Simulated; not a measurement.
System: C$_{4}$H$_{8}$, charge 0, singlet. C4H8 (2-methylprop-1-ene, SMILES C=C(C)C).
B3LYP-D3(BJ)/def2-TZVP minimum from the program:
```
C
C 1 1.3301
H 2 1.0831 1 121.53
H 2 1.0831 3 116.94 1 180.00
C 1 1.5018 2 122.22 3 0.00
H 5 1.0896 1 111.83 2 0.00
H 5 1.0944 6 108.38 1 -122.37
H 5 1.0944 6 108.38 7 -115.25
C 1 1.5018 2 122.22 3 -180.00
H 9 1.0896 1 111.83 2 0.00
H 9 1.0944 10 108.38 1 -122.37
H 9 1.0944 10 108.38 11 -115.25
```

Total energies in hartree. Radicals and triplets start from unrestricted determinants; spin-orbit coupling is neglected. Correlated methods leave the cores frozen. No relativity. For partners of very few electrons the exact lower level stands in for a higher one.

| species | HF/cc-pVTZ | CCSD(T)/cc-pVTZ | HF/cc-pVQZ | CCSD(T)/cc-pVQZ | CCSD(T)/cc-pVDZ | CCSDT(Q)/cc-pVDZ |
|---|---|---|---|---|---|---|
| 1: C4H8 (2-methylprop-1-ene, SMILES C=C(C)C) | -156.16855 | -156.92718 | -156.17869 | -156.97362 | -156.75940 | -156.76157 |
| 2: C (triplet) | -37.69157 | -37.78076 | -37.69331 | -37.78654 | -37.76038 | -37.76071 |
| 3: H (doublet) | -0.49981 | -0.49981 | -0.49995 | -0.49995 | -0.49928 | -0.49928 |

Problem. Work out the enthalpy of formation at 298 K (by atomisation, with harmonic B3LYP-D3(BJ) thermal terms and the atoms' measured values of the G2/97 table; no spin-orbit terms) in kcal/mol: take Hartree-Fock from cc-pVQZ, extrapolate the CCSD(T) correlation energy as X^-3 (X = 3, 4), and add CCSDT(Q) - CCSD(T) in cc-pVDZ. The further terms named in the bracket sum to +1.84110 hartree. 1 hartree = 627.51 kcal/mol.

Solution. 
Species 1: correlation (64·(-0.79493) - 27·(-0.75863))/37 = -0.82142; step -0.00217; E1 = -156.17869 + (-0.82142) + (-0.00217) = -157.00228
Species 2: correlation (64·(-0.09323) - 27·(-0.08919))/37 = -0.09618; step -0.00033; E2 = -37.69331 + (-0.09618) + (-0.00033) = -37.78982
Species 3: correlation (64·(0.00000) - 27·(0.00000))/37 = 0.00000; step +0.00000; E3 = -0.49995 + (0.00000) + (+0.00000) = -0.49995
+1·E1 -4·E2 -8·E3 +1.84110 = -0.00230 hartree = -1.4 kcal/mol. Measured: -4.2 kcal/mol, -17.6 kJ/mol (Active Thermochemical Tables 1.112 (ions: stationary electron), as tabulated in the package chemicals); atomic spin-orbit terms, which the calculations lack, would raise the computed values. The composite differs from it by +2.8 kcal/mol; core, relativistic and spin-orbit terms are not in it. For a hydrocarbon the largest of these is core-valence correlation, which strengthens the bonds and would lower the computed value.
